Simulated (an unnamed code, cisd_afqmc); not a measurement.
Species: B, charge 0, doublet.

Quantity: first ionisation energy (B+ (singlet) against B (doublet)), in eV. UHF or UKS for unpaired electrons; spin-orbit terms are left out. Correlated methods leave the cores frozen. Rows without X2C or -DK are non-relativistic. AFQMC is phaseless with a CISD trial state; ± is one standard error, without the phaseless bias. Outlying blocks are dropped, and bars are widened where a walk drifts. Over all cases where full CI ran beside it in this data, AFQMC minus full CI had a median of +0.1 mEh and passed +0.4 mEh in a tenth of the cases. CBS(X,Y): correlation extrapolated as X^-3, Hartree-Fock from the larger set. A bracket is a step between two methods taken in the basis named. The functionals are non-relativistic, so their misses hold any scalar relativity. Double hybrids freeze cores in their MP2 part. 'core' is core correlation in cc-pwCVTZ, 'X2C' scalar relativity in cc-pVTZ-DK, both at CCSD(T). Full CI freezes restricted core orbitals, also for open shells; the composite that ends in it estimates full CI at the basis-set limit. Where a partner has so few electrons that a lower coupled-cluster level is exact, that level stands in.

Measured: 8.30 eV (NIST values in pymatgen's periodic table), between the lowest fine-structure levels.

```csv
level,program,first ionisation energy (eV),error against that value
HF/aug-cc-pVDZ,unnamed code,8.04,-0.26
PBE0/def2-TZVPD,unnamed code,8.65,0.35
r2SCANh/def2-TZVPD,unnamed code,8.75,0.45
B2PLYP/def2-TZVPD,unnamed code,8.50,0.20
MP2/aug-cc-pVDZ,unnamed code,8.16,-0.14
MP2/aug-cc-pVTZ,unnamed code,8.27,-0.03
MP2/aug-cc-pVQZ,unnamed code,8.29,-0.01
CCSD/aug-cc-pVTZ,unnamed code,8.18,-0.12
CCSD/aug-cc-pVQZ,unnamed code,8.19,-0.11
"CCSD/CBS(aug-cc-pVTZ,aug-cc-pVQZ)",unnamed code,8.20,-0.10
CCSD(T)/aug-cc-pVDZ,unnamed code,8.09,-0.21
AFQMC/CISD/aug-cc-pVDZ,cisd_afqmc,8.10 ± 0.01,-0.20
AFQMC/CISD/aug-cc-pVTZ,cisd_afqmc,8.22 ± 0.01,-0.08
FCI/aug-cc-pVTZ,unnamed code,8.22,-0.08
"CCSD(T)/CBS(aug-cc-pVTZ,aug-cc-pVQZ) + [FCI - CCSD(T)]/aug-cc-pVDZ + core + X2C",unnamed code,8.28,-0.02
"CCSD(T)/CBS(aug-cc-pVTZ,aug-cc-pVQZ) + [FCI - CCSD(T)]/aug-cc-pVQZ + core + X2C",unnamed code,8.28,-0.02
```

The unnamed code is a program for electronic structure.
